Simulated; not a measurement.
in.yaml

```yaml
crystal:
  periodic: [false, false, false]
  atoms:
    - {symbol: C, position_ang: [0.300000, 0.050000, 2.528800]}
    - {symbol: Na, position_ang: [0.000000, 0.000000, 2.228800]}
basis:
  gaussian: {orbitals: def2-mTZVP}
magnetization: {spin_polarized: true, initial_magnetization: 3}
hamiltonian: {pseudopotentials: {relativity: none}}
correlation: {method: ccsd_t, electrons: valence}
```

```sh
$ dft run in.yaml --threads 1 --pin off --events-out ev --progress --plain --max-ram 2393MiB
```

(1) What does the program do with this input?

Results:

(1) Converged. The input was made wrong on purpose (atoms on top of each other), so the run isn't a sound calculation of what was asked.
```
342 factors; integrals over basis functions are off by at most 9.8e-5 eV
mean field evaluation 1: about -5090.4481 eV, gradient 2.2e1 eV
mean field evaluation 2: about -5090.4998 eV, gradient 2.2e1 eV
mean field evaluation 4: about -5092.4894 eV, gradient 1.7e0 eV
mean field evaluation 8: about -5092.5550 eV, gradient 1.7e-3 eV
mean field evaluation 16: about -5092.4414 eV, gradient 1.7e0 eV
mean field -5092.55496403 eV, -187.1479430704 hartree, gradient 2.7e-6 eV, S^2 3.752185; 0 other end points of the search recorded, 0 dependent functions left out
2 core orbitals not correlated: weight in the atoms' cores, before any rotation towards them, 0.989 or more for the frozen orbitals, at most 0.007 for the correlated occupied ones
reference -5092.55496403 eV, -187.1479430704 hartree; 8, 5 occupied and 23, 26 virtual orbitals, 342 factors
second order -3.55925052 eV of doubles, -0.00000000 eV of singles
cycle   1  -3.84717264 eV  change   -2.9e-1 eV  update   3.6e-2
cycle   2  -3.96191895 eV  change   -1.1e-1 eV  update   1.3e-2
cycle   3  -3.96252818 eV  change   -6.1e-4 eV  update   3.0e-3
cycle   4  -3.96182197 eV  change    7.1e-4 eV  update   9.6e-4
cycle   5  -3.96180038 eV  change    2.2e-5 eV  update   2.5e-4
cycle   6  -3.96182534 eV  change   -2.5e-5 eV  update   6.4e-5
cycle   7  -3.96183290 eV  change   -7.6e-6 eV  update   2.3e-5
cycle   8  -3.96183046 eV  change    2.4e-6 eV  update   6.3e-6
perturbative correction -0.05803250 eV, -0.0021326549 hartree
Total energy: -5096.57482699 eV, -187.2956703094 hartree
```

A run of the CCSD(T)/def2-mTZVP calculation behind this (2 atoms in its input) took 0.75 s on one thread of Arm Neoverse V1. The host was shared, and the program was a development build.
